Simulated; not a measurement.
The input, for the program:

```yaml
crystal:
  periodic: [false, false, false]
  atoms:
    - {symbol: Si, position_ang: [0.000000, 0.000000, 0.000000]}
    - {symbol: H, position_ang: [0.000000, 0.000000, 2.536000]}
basis:
  gaussian: {orbitals: aug-cc-pVDZ}
total_charge: -1
magnetization: {spin_polarized: false, initial_magnetization: 2}
correlation: {method: sc_nevpt2, electrons: outside_noble_gas, active_space: {window: {electrons: 2, orbitals: 5}, states: [{multiplicity: 3, weights: [1, 1, 1, 1]}]}}
nroots: 3
output: {forces: true}
```

```sh
$ dft run in.yaml --threads 1 --pin off --events-out ev --progress --plain --max-ram 2393MiB
```

(1) One thing in this input was set wrong on purpose, beside settings that are merely unusual. What is the gravest fault, and what does the program do?

Answers

(1) Unknown input key. How the run ends: refused.
```
Error: YAML parse error: error: line 11 column 1: unknown field `nroots`, expected one of crystal, accuracy, basis, kpoints, hamiltonian, magnetization, projection, total_charge, correlation, batch, efield, external_charges, scf, relax, neb, saddle, md, ramp, phonons, dielectric, real_time, elastic, magnetic_configurations, gw, evaluate, workflow, output, checkpoint, execution
  --> <input>:11:1
   |
 9 | magnetization: {spin_polarized: false, initial_magnetization: 2}
10 | correlation: {method: sc_nevpt2, electrons: outside_noble_gas, ac…
11 | nroots: 3
   | ^ unknown field `nroots`, expected one of crystal, accuracy, basis, kpoints, hamiltonian, magnetization, projection, total_charge, correlation, batch, efield, external_charges, scf, relax, neb, saddle, md, ramp, phonons, dielectric, real_time, elastic, magnetic_configurations, gw, evaluate, workflow, output, checkpoint, execution
12 | output: {forces: true}
   |
```

Cost: the run behind this (2 atoms in its input) lasted 0.03 s of wall time on one thread of Arm Neoverse V1. The host was shared with other jobs. The program was a development build.
